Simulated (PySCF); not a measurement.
# CH2BrF3Se, a complex of two parts: interaction energy and NMR shifts, part 3 of 4

PySCF 2.14.0. Atoms count from 0, parts from 1. The steps go on from the part before.

## Step 13: Shielding tensors: PBE0/pcSseg-1, 3.12 Å

The job: settings as JSON, then the geometry in Å.

```
{"job": {"kind": "nmr", "xc": "PBE0", "basis": "pcSseg-1", "pop": false}, "charge": 0, "multiplicity": 1, "parts": [{"atoms": "0-4", "charge": 0, "multiplicity": 1}, {"atoms": "5-7", "charge": 0, "multiplicity": 1}]}
F     -0.473333    -0.244558     1.459452
C     -0.087060    -0.068062     0.207008
F     -0.571188    -1.044828    -0.530501
F     -0.577001     1.077478    -0.226467
Br     1.846723    -0.038820     0.107111
Se     0.084048    -3.299592     1.792841
H      0.514167    -4.600341     2.217922
H      0.253088    -2.760302     3.114527
```

With the program's defaults for keys left out, this is: GIAO PBE0/pcSseg-1 NMR shielding, non-relativistic, gas phase.

Output:

```text
coarse grid: 40688 points
cycle   1  E = -5312.8987490742  dE = -1.346e+00  |g| = 1.299e+00  |ddm| = 2.566e+00
cycle   2  E = -5312.7111126821  dE =  1.876e-01  |g| = 1.534e+00  |ddm| = 1.174e+00
cycle   3  E = -5313.0594035199  dE = -3.483e-01  |g| = 2.776e-01  |ddm| = 8.287e-01
cycle   4  E = -5313.0707971207  dE = -1.139e-02  |g| = 5.898e-02  |ddm| = 1.671e-01
cycle   5  E = -5313.0711429855  dE = -3.459e-04  |g| = 1.189e-02  |ddm| = 4.551e-02
cycle   6  E = -5313.0711631439  dE = -2.016e-05  |g| = 3.344e-03  |ddm| = 1.268e-02
cycle   7  E = -5313.0711653509  dE = -2.207e-06  |g| = 5.387e-04  |ddm| = 2.911e-03
final grid: 82912 points
cycle   8  E = -5313.0711942592  dE = -3.171e-09  |g| = 6.296e-04  |ddm| = 1.075e-03
cycle   9  E = -5313.0711942128  dE =  4.644e-08  |g| = 8.057e-04  |ddm| = 1.051e-03
cycle  10  E = -5313.0711943315  dE = -1.187e-07  |g| = 9.809e-05  |ddm| = 5.828e-04
cycle  11  E = -5313.0711943327  dE = -1.189e-09  |g| = 1.099e-05  |ddm| = 6.201e-05
cycle  12  E = -5313.0711943327  dE = -3.638e-12  |g| = 3.593e-06  |ddm| = 8.941e-06
converged SCF energy = -5313.0711943327

GIAO shielding tensors (ppm)
atom      isotropic    diamagn.    paramagn.     s11        s22        s33       span
  0 F      196.430     472.033    -275.603    139.851    147.790    301.648    161.797
  1 C       43.305     235.293    -191.988     34.206     38.487     57.221     23.015
  2 F      196.098     471.577    -275.479    140.553    149.599    298.144    157.590
  3 F      197.670     472.021    -274.351    142.107    145.690    305.214    163.107
  4 Br    1684.451    3121.343   -1436.892   1025.160   1064.259   2963.935   1938.774
  5 Se    2157.310    2998.386    -841.077   1871.922   2018.552   2581.455    709.533
  6 H       30.866      28.217       2.649     21.321     24.168     47.109     25.788
  7 H       30.898      29.058       1.840     21.033     26.525     45.137     24.104
```

It took 12 s on 1 thread of AMD EPYC 9R45, shared host; peak memory 0.84 GiB.

In short: δ C1 143.6, F2 -25.2, F0 -25.5, F3 -26.7, H6 0.85, H7 0.82 ppm.

## Step 14: Counterpoise and decomposition: 3.27 Å

The job: settings as JSON, then the geometry in Å.

```
{"job": {"kind": "inter", "xc": "PBE0", "basis": "def2-SVPD", "disp": "d3bj"}, "charge": 0, "multiplicity": 1, "parts": [{"atoms": "0-4", "charge": 0, "multiplicity": 1}, {"atoms": "5-7", "charge": 0, "multiplicity": 1}]}
F     -0.473333    -0.244558     1.459452
C     -0.087060    -0.068062     0.207008
F     -0.571188    -1.044828    -0.530501
F     -0.577001     1.077478    -0.226467
Br     1.846723    -0.038820     0.107111
Se     0.110590    -3.445070     1.808717
H      0.540709    -4.745819     2.233797
H      0.279630    -2.905780     3.130403
```

Level: PBE0-D3(BJ)/def2-SVPD interaction energy, counterpoise and uncorrected, gas phase.

Output:

```text
part 1, own basis, geometry of the cluster: E = -2910.6224306783 (as before)

part 2, own basis, geometry of the cluster: E = -2402.1696659730 (as before)

part 1, own basis, relaxed alone: E = -2910.6224261913 (as before)

part 2, own basis, relaxed alone: E = -2402.1697571198 (as before)

cluster
final grid: 82912 points
cycle   1  E = -5312.7922942361  dE = -1.543e-03  |g| = 9.209e-03  |ddm| = 7.569e-01
cycle   2  E = -5312.7922966151  dE = -2.379e-06  |g| = 1.025e-02  |ddm| = 3.668e-02
cycle   3  E = -5312.7923149638  dE = -1.835e-05  |g| = 1.862e-03  |ddm| = 9.519e-03
cycle   4  E = -5312.7923155643  dE = -6.005e-07  |g| = 3.935e-04  |ddm| = 1.902e-03
cycle   5  E = -5312.7923155959  dE = -3.159e-08  |g| = 8.521e-05  |ddm| = 7.449e-04
cycle   6  E = -5312.7923155976  dE = -1.720e-09  |g| = 3.065e-05  |ddm| = 1.479e-04
cycle   7  E = -5312.7923155977  dE = -1.282e-10  |g| = 8.171e-06  |ddm| = 3.156e-05
converged SCF energy = -5312.7923155977

part 1 in the basis of the cluster
final grid: 82912 points
cycle   1  E = -2910.6230903101  dE = -6.559e-04  |g| = 1.510e-03  |ddm| = 7.160e-01
cycle   2  E = -2910.6230912245  dE = -9.144e-07  |g| = 6.557e-04  |ddm| = 2.904e-02
cycle   3  E = -2910.6230912442  dE = -1.969e-08  |g| = 5.452e-04  |ddm| = 2.064e-03
cycle   4  E = -2910.6230913025  dE = -5.834e-08  |g| = 6.438e-05  |ddm| = 5.946e-04
cycle   5  E = -2910.6230913032  dE = -6.903e-10  |g| = 5.445e-06  |ddm| = 7.421e-05
converged SCF energy = -2910.6230913032

part 2 in the basis of the cluster
final grid: 82912 points
cycle   1  E = -2402.1700610649  dE = -4.049e-04  |g| = 1.281e-03  |ddm| = 2.349e-01
cycle   2  E = -2402.1700616308  dE = -5.660e-07  |g| = 5.145e-04  |ddm| = 1.057e-02
cycle   3  E = -2402.1700616500  dE = -1.915e-08  |g| = 1.536e-04  |ddm| = 7.247e-04
cycle   4  E = -2402.1700616518  dE = -1.833e-09  |g| = 3.465e-05  |ddm| = 2.793e-04
cycle   5  E = -2402.1700616521  dE = -2.797e-10  |g| = 2.016e-06  |ddm| = 6.114e-05
converged SCF energy = -2402.1700616521

Interaction energy (kcal/mol)
  counterpoise       -0.739
  uncorrected        -1.406
  dispersion part    -1.264
  deformation         0.054
  binding            -0.685

Decomposition of the uncorrected value (kcal/mol)
  electrostatic      -1.222
  Pauli               2.063
  orbital            -0.982
  dispersion         -1.264

Charge of each part in the cluster: 0.002 -0.002
```

Wall time 15 s (1 thread of AMD EPYC 9R45, shared host); peak memory 0.61 GiB.

Counterpoise interaction energy: -0.74 kcal/mol.

## Step 15: Nuclear shieldings: PBE0/pcSseg-1, 3.27 Å

The job: settings as JSON, then the geometry in Å.

```
{"job": {"kind": "nmr", "xc": "PBE0", "basis": "pcSseg-1", "pop": false}, "charge": 0, "multiplicity": 1, "parts": [{"atoms": "0-4", "charge": 0, "multiplicity": 1}, {"atoms": "5-7", "charge": 0, "multiplicity": 1}]}
F     -0.473333    -0.244558     1.459452
C     -0.087060    -0.068062     0.207008
F     -0.571188    -1.044828    -0.530501
F     -0.577001     1.077478    -0.226467
Br     1.846723    -0.038820     0.107111
Se     0.110590    -3.445070     1.808717
H      0.540709    -4.745819     2.233797
H      0.279630    -2.905780     3.130403
```

With the program's defaults for keys left out, this is: GIAO PBE0/pcSseg-1 NMR shielding, non-relativistic, gas phase.

Output:

```text
coarse grid: 40688 points
cycle   1  E = -5312.8990693391  dE = -1.353e+00  |g| = 1.299e+00  |ddm| = 2.560e+00
cycle   2  E = -5312.7109719422  dE =  1.881e-01  |g| = 1.536e+00  |ddm| = 1.173e+00
cycle   3  E = -5313.0600417118  dE = -3.491e-01  |g| = 2.773e-01  |ddm| = 8.276e-01
cycle   4  E = -5313.0713934647  dE = -1.135e-02  |g| = 5.897e-02  |ddm| = 1.662e-01
cycle   5  E = -5313.0717368164  dE = -3.434e-04  |g| = 1.174e-02  |ddm| = 4.516e-02
cycle   6  E = -5313.0717563237  dE = -1.951e-05  |g| = 3.317e-03  |ddm| = 1.259e-02
cycle   7  E = -5313.0717585151  dE = -2.191e-06  |g| = 5.188e-04  |ddm| = 2.905e-03
final grid: 82912 points
cycle   8  E = -5313.0717957474  dE = -7.381e-09  |g| = 5.867e-04  |ddm| = 1.070e-03
cycle   9  E = -5313.0717957109  dE =  3.646e-08  |g| = 7.252e-04  |ddm| = 1.030e-03
cycle  10  E = -5313.0717958133  dE = -1.024e-07  |g| = 9.629e-05  |ddm| = 5.713e-04
cycle  11  E = -5313.0717958145  dE = -1.157e-09  |g| = 1.122e-05  |ddm| = 6.235e-05
cycle  12  E = -5313.0717958145  dE = -4.547e-12  |g| = 3.631e-06  |ddm| = 8.572e-06
converged SCF energy = -5313.0717958145

GIAO shielding tensors (ppm)
atom      isotropic    diamagn.    paramagn.     s11        s22        s33       span
  0 F      196.688     471.971    -275.283    139.037    146.702    304.326    165.289
  1 C       43.359     235.307    -191.949     34.608     38.268     57.201     22.593
  2 F      196.320     471.643    -275.323    140.056    149.031    299.873    159.817
  3 F      197.840     472.031    -274.191    142.463    145.302    305.755    163.292
  4 Br    1691.072    3121.404   -1430.332   1035.667   1067.171   2970.380   1934.713
  5 Se    2161.434    2998.361    -836.927   1872.365   2023.323   2588.613    716.248
  6 H       30.879      28.147       2.732     21.351     24.246     47.040     25.689
  7 H       30.884      29.041       1.843     21.047     26.414     45.192     24.145
```

Wall time 12 s (1 thread of AMD EPYC 9R45, shared host); peak memory 0.85 GiB.

In short: δ C1 143.6, F2 -25.4, F0 -25.7, F3 -26.9, H6 0.84, H7 0.83 ppm.

## Step 16: Counterpoise and decomposition: 3.72 Å

The job: settings as JSON, then the geometry in Å.

```
{"job": {"kind": "inter", "xc": "PBE0", "basis": "def2-SVPD", "disp": "d3bj"}, "charge": 0, "multiplicity": 1, "parts": [{"atoms": "0-4", "charge": 0, "multiplicity": 1}, {"atoms": "5-7", "charge": 0, "multiplicity": 1}]}
F     -0.473333    -0.244558     1.459452
C     -0.087060    -0.068062     0.207008
F     -0.571188    -1.044828    -0.530501
F     -0.577001     1.077478    -0.226467
Br     1.846723    -0.038820     0.107111
Se     0.190216    -3.881503     1.856344
H      0.620335    -5.182252     2.281424
H      0.359256    -3.342214     3.178030
```

Level: PBE0-D3(BJ)/def2-SVPD interaction energy, counterpoise and uncorrected, gas phase.

Output:

```text
part 1, own basis, geometry of the cluster: E = -2910.6224306783 (as before)

part 2, own basis, geometry of the cluster: E = -2402.1696659730 (as before)

part 1, own basis, relaxed alone: E = -2910.6224261913 (as before)

part 2, own basis, relaxed alone: E = -2402.1697571198 (as before)

cluster
final grid: 82912 points
cycle   1  E = -5312.7930226605  dE = -9.103e-04  |g| = 5.401e-03  |ddm| = 7.400e-01
cycle   2  E = -5312.7930228898  dE = -2.293e-07  |g| = 6.494e-03  |ddm| = 3.323e-02
cycle   3  E = -5312.7930308239  dE = -7.934e-06  |g| = 9.853e-04  |ddm| = 6.308e-03
cycle   4  E = -5312.7930309934  dE = -1.695e-07  |g| = 2.453e-04  |ddm| = 1.210e-03
cycle   5  E = -5312.7930310052  dE = -1.183e-08  |g| = 6.898e-05  |ddm| = 4.556e-04
cycle   6  E = -5312.7930310060  dE = -7.885e-10  |g| = 1.950e-05  |ddm| = 1.005e-04
converged SCF energy = -5312.7930310060

part 1 in the basis of the cluster
final grid: 82912 points
cycle   1  E = -2910.6229420013  dE = -5.113e-04  |g| = 1.310e-03  |ddm| = 6.774e-01
cycle   2  E = -2910.6229427520  dE = -7.507e-07  |g| = 5.692e-04  |ddm| = 2.788e-02
cycle   3  E = -2910.6229427659  dE = -1.399e-08  |g| = 4.777e-04  |ddm| = 1.823e-03
cycle   4  E = -2910.6229428111  dE = -4.515e-08  |g| = 5.577e-05  |ddm| = 5.391e-04
cycle   5  E = -2910.6229428116  dE = -5.293e-10  |g| = 5.397e-06  |ddm| = 5.954e-05
converged SCF energy = -2910.6229428116

part 2 in the basis of the cluster
final grid: 82912 points
cycle   1  E = -2402.1699478749  dE = -2.897e-04  |g| = 1.059e-03  |ddm| = 2.356e-01
cycle   2  E = -2402.1699483359  dE = -4.610e-07  |g| = 3.970e-04  |ddm| = 1.067e-02
cycle   3  E = -2402.1699483477  dE = -1.179e-08  |g| = 1.402e-04  |ddm| = 6.701e-04
cycle   4  E = -2402.1699483493  dE = -1.599e-09  |g| = 2.749e-05  |ddm| = 2.362e-04
cycle   5  E = -2402.1699483495  dE = -2.128e-10  |g| = 1.779e-06  |ddm| = 4.806e-05
converged SCF energy = -2402.1699483495

Interaction energy (kcal/mol)
  counterpoise       -1.016
  uncorrected        -1.519
  dispersion part    -0.928
  deformation         0.054
  binding            -0.962

Decomposition of the uncorrected value (kcal/mol)
  electrostatic      -0.312
  Pauli               0.297
  orbital            -0.576
  dispersion         -0.928

Charge of each part in the cluster: 0.000 -0.000
```

It took 14 s on 1 thread of AMD EPYC 9R45, shared host; peak memory 0.6 GiB.

Counterpoise interaction energy: -1.02 kcal/mol.

## Step 17: Shielding tensors: PBE0/pcSseg-1, 3.72 Å

The job: settings as JSON, then the geometry in Å.

```
{"job": {"kind": "nmr", "xc": "PBE0", "basis": "pcSseg-1", "pop": false}, "charge": 0, "multiplicity": 1, "parts": [{"atoms": "0-4", "charge": 0, "multiplicity": 1}, {"atoms": "5-7", "charge": 0, "multiplicity": 1}]}
F     -0.473333    -0.244558     1.459452
C     -0.087060    -0.068062     0.207008
F     -0.571188    -1.044828    -0.530501
F     -0.577001     1.077478    -0.226467
Br     1.846723    -0.038820     0.107111
Se     0.190216    -3.881503     1.856344
H      0.620335    -5.182252     2.281424
H      0.359256    -3.342214     3.178030
```

Level: GIAO PBE0/pcSseg-1 NMR shielding, non-relativistic, gas phase.

Output:

```text
coarse grid: 40688 points
cycle   1  E = -5312.8986387851  dE = -1.364e+00  |g| = 1.301e+00  |ddm| = 2.550e+00
cycle   2  E = -5312.7093093734  dE =  1.893e-01  |g| = 1.539e+00  |ddm| = 1.172e+00
cycle   3  E = -5313.0602907966  dE = -3.510e-01  |g| = 2.766e-01  |ddm| = 8.265e-01
cycle   4  E = -5313.0715549279  dE = -1.126e-02  |g| = 5.893e-02  |ddm| = 1.644e-01
cycle   5  E = -5313.0718918747  dE = -3.369e-04  |g| = 1.147e-02  |ddm| = 4.445e-02
cycle   6  E = -5313.0719102180  dE = -1.834e-05  |g| = 3.268e-03  |ddm| = 1.243e-02
cycle   7  E = -5313.0719123766  dE = -2.159e-06  |g| = 4.986e-04  |ddm| = 2.888e-03
final grid: 82912 points
cycle   8  E = -5313.0719408742  dE = -1.301e-08  |g| = 5.408e-04  |ddm| = 1.077e-03
cycle   9  E = -5313.0719408478  dE =  2.645e-08  |g| = 6.324e-04  |ddm| = 1.016e-03
cycle  10  E = -5313.0719409346  dE = -8.682e-08  |g| = 9.195e-05  |ddm| = 5.677e-04
cycle  11  E = -5313.0719409357  dE = -1.151e-09  |g| = 1.147e-05  |ddm| = 6.573e-05
cycle  12  E = -5313.0719409358  dE = -2.183e-11  |g| = 3.674e-06  |ddm| = 8.075e-06
converged SCF energy = -5313.0719409358

GIAO shielding tensors (ppm)
atom      isotropic    diamagn.    paramagn.     s11        s22        s33       span
  0 F      196.640     471.874    -275.234    138.125    144.509    307.285    169.160
  1 C       43.477     235.270    -191.792     35.405     37.775     57.252     21.846
  2 F      197.045     471.792    -274.746    140.229    148.010    302.897    162.668
  3 F      197.848     472.070    -274.221    142.562    144.445    306.539    163.978
  4 Br    1704.291    3121.490   -1417.199   1057.471   1072.839   2982.563   1925.092
  5 Se    2168.616    2998.278    -829.662   1874.302   2031.447   2600.100    725.798
  6 H       30.908      27.977       2.931     21.434     24.414     46.875     25.441
  7 H       30.859      29.037       1.822     21.124     26.140     45.312     24.188
```

Run time: 12 s. Hardware: 1 thread of AMD EPYC 9R45, shared host; peak memory 0.84 GiB.

Shifts follow as δ = σ(reference) − σ, with reference shieldings (ppm) from runs at the same level and on the same kind of geometry: 1H TMS 31.72, 13C TMS 186.9, 19F CFCl3 170.9, 77Se Me2Se 1758, 79Br HBr 2622. The references are single molecules in the gas phase, so shifts against H2O, NH3, PH3, H3PO4 or CFCl3 are not on the usual liquid scales and can be off by tens of ppm.

```
atoms               environment  σ (ppm)  δ (ppm)
   C1  carbon bonded to Br, 3 F     43.5    143.4
   H7    hydrogen on a selenium    30.86     0.86
   H6    hydrogen on a selenium    30.91     0.81
   F0      fluorine bonded to C    196.6    -25.7
   F2      fluorine bonded to C    197.0    -26.1
   F3      fluorine bonded to C    197.8    -26.9
  Br4       bromine bonded to C     1704      918
  Se5    selenium bonded to 2 H     2169     -410
```

## Step 18: Interaction energy: 4.46 Å

The job: settings as JSON, then the geometry in Å.

```
{"job": {"kind": "inter", "xc": "PBE0", "basis": "def2-SVPD", "disp": "d3bj"}, "charge": 0, "multiplicity": 1, "parts": [{"atoms": "0-4", "charge": 0, "multiplicity": 1}, {"atoms": "5-7", "charge": 0, "multiplicity": 1}]}
F     -0.473333    -0.244558     1.459452
C     -0.087060    -0.068062     0.207008
F     -0.571188    -1.044828    -0.530501
F     -0.577001     1.077478    -0.226467
Br     1.846723    -0.038820     0.107111
Se     0.322926    -4.608893     1.935722
H      0.753044    -5.909641     2.360802
H      0.491966    -4.069603     3.257408
```

With the program's defaults for keys left out, this is: PBE0-D3(BJ)/def2-SVPD interaction energy, counterpoise and uncorrected, gas phase.

Output:

```text
part 1, own basis, geometry of the cluster: E = -2910.6224306783 (as before)

part 2, own basis, geometry of the cluster: E = -2402.1696659730 (as before)

part 1, own basis, relaxed alone: E = -2910.6224261913 (as before)

part 2, own basis, relaxed alone: E = -2402.1697571198 (as before)

cluster
final grid: 82912 points
cycle   1  E = -5312.7928343122  dE = -5.647e-04  |g| = 3.231e-03  |ddm| = 5.349e-01
cycle   2  E = -5312.7928343867  dE = -7.445e-08  |g| = 3.956e-03  |ddm| = 2.283e-02
cycle   3  E = -5312.7928374398  dE = -3.053e-06  |g| = 5.403e-04  |ddm| = 3.839e-03
cycle   4  E = -5312.7928374883  dE = -4.857e-08  |g| = 1.752e-04  |ddm| = 7.359e-04
cycle   5  E = -5312.7928374942  dE = -5.892e-09  |g| = 5.204e-05  |ddm| = 2.638e-04
cycle   6  E = -5312.7928374947  dE = -4.638e-10  |g| = 9.091e-06  |ddm| = 5.941e-05
converged SCF energy = -5312.7928374947

part 1 in the basis of the cluster
final grid: 82912 points
cycle   1  E = -2910.6227750547  dE = -3.444e-04  |g| = 1.060e-03  |ddm| = 4.694e-01
cycle   2  E = -2910.6227756006  dE = -5.459e-07  |g| = 4.392e-04  |ddm| = 1.848e-02
cycle   3  E = -2910.6227756059  dE = -5.333e-09  |g| = 3.884e-04  |ddm| = 1.187e-03
cycle   4  E = -2910.6227756350  dE = -2.911e-08  |g| = 4.236e-05  |ddm| = 3.979e-04
cycle   5  E = -2910.6227756353  dE = -2.783e-10  |g| = 3.804e-06  |ddm| = 4.032e-05
converged SCF energy = -2910.6227756353

part 2 in the basis of the cluster
final grid: 82912 points
cycle   1  E = -2402.1698606533  dE = -2.008e-04  |g| = 8.399e-04  |ddm| = 1.995e-01
cycle   2  E = -2402.1698609755  dE = -3.222e-07  |g| = 2.766e-04  |ddm| = 8.271e-03
cycle   3  E = -2402.1698609817  dE = -6.157e-09  |g| = 1.110e-04  |ddm| = 5.094e-04
cycle   4  E = -2402.1698609827  dE = -9.768e-10  |g| = 1.983e-05  |ddm| = 1.515e-04
converged SCF energy = -2402.1698609827

Interaction energy (kcal/mol)
  counterpoise       -0.604
  uncorrected        -0.947
  dispersion part    -0.478
  deformation         0.054
  binding            -0.550

Decomposition of the uncorrected value (kcal/mol)
  electrostatic      -0.038
  Pauli              -0.074
  orbital            -0.356
  dispersion         -0.478

Charge of each part in the cluster: -0.000 0.000
```

Run time: 13 s. Hardware: 1 thread of AMD EPYC 9R45, shared host; peak memory 0.6 GiB.

Counterpoise interaction energy: -0.60 kcal/mol.

## Step 19: Nuclear shieldings: PBE0/pcSseg-1, 4.46 Å

The job: settings as JSON, then the geometry in Å.

```
{"job": {"kind": "nmr", "xc": "PBE0", "basis": "pcSseg-1", "pop": false}, "charge": 0, "multiplicity": 1, "parts": [{"atoms": "0-4", "charge": 0, "multiplicity": 1}, {"atoms": "5-7", "charge": 0, "multiplicity": 1}]}
F     -0.473333    -0.244558     1.459452
C     -0.087060    -0.068062     0.207008
F     -0.571188    -1.044828    -0.530501
F     -0.577001     1.077478    -0.226467
Br     1.846723    -0.038820     0.107111
Se     0.322926    -4.608893     1.935722
H      0.753044    -5.909641     2.360802
H      0.491966    -4.069603     3.257408
```

With the program's defaults for keys left out, this is: GIAO PBE0/pcSseg-1 NMR shielding, non-relativistic, gas phase.

Output:

```text
coarse grid: 40688 points
cycle   1  E = -5312.8975707198  dE = -1.370e+00  |g| = 1.302e+00  |ddm| = 2.548e+00
cycle   2  E = -5312.7070682947  dE =  1.905e-01  |g| = 1.542e+00  |ddm| = 1.174e+00
cycle   3  E = -5313.0597188795  dE = -3.527e-01  |g| = 2.762e-01  |ddm| = 8.272e-01
cycle   4  E = -5313.0709245312  dE = -1.121e-02  |g| = 5.891e-02  |ddm| = 1.631e-01
cycle   5  E = -5313.0712549704  dE = -3.304e-04  |g| = 1.129e-02  |ddm| = 4.385e-02
cycle   6  E = -5313.0712724830  dE = -1.751e-05  |g| = 3.238e-03  |ddm| = 1.232e-02
cycle   7  E = -5313.0712746186  dE = -2.136e-06  |g| = 5.044e-04  |ddm| = 2.874e-03
final grid: 82912 points
cycle   8  E = -5313.0713076111  dE = -8.818e-09  |g| = 5.471e-04  |ddm| = 1.057e-03
cycle   9  E = -5313.0713075837  dE =  2.732e-08  |g| = 6.398e-04  |ddm| = 1.027e-03
cycle  10  E = -5313.0713076732  dE = -8.948e-08  |g| = 9.205e-05  |ddm| = 5.745e-04
cycle  11  E = -5313.0713076743  dE = -1.126e-09  |g| = 1.129e-05  |ddm| = 6.505e-05
cycle  12  E = -5313.0713076744  dE = -3.456e-11  |g| = 3.636e-06  |ddm| = 8.012e-06
converged SCF energy = -5313.0713076744

GIAO shielding tensors (ppm)
atom      isotropic    diamagn.    paramagn.     s11        s22        s33       span
  0 F      196.511     471.663    -275.152    139.305    142.614    307.614    168.309
  1 C       43.552     235.158    -191.606     35.978     37.282     57.396     21.418
  2 F      197.957     471.877    -273.919    142.338    147.261    304.273    161.935
  3 F      197.245     472.089    -274.844    141.808    143.429    306.499    164.692
  4 Br    1711.388    3121.501   -1410.114   1070.446   1076.232   2987.485   1917.039
  5 Se    2171.653    2998.222    -826.568   1875.538   2035.495   2603.927    728.389
  6 H       30.923      27.737       3.186     21.528     24.558     46.682     25.154
  7 H       30.854      29.076       1.778     21.282     25.815     45.466     24.184
```

Wall time 12 s (1 thread of AMD EPYC 9R45, shared host); peak memory 0.85 GiB.

In short: δ C1 143.4, F0 -25.6, F3 -26.3, F2 -27.0, H7 0.86, H6 0.79 ppm.

(Continued in part 4 of 4.)
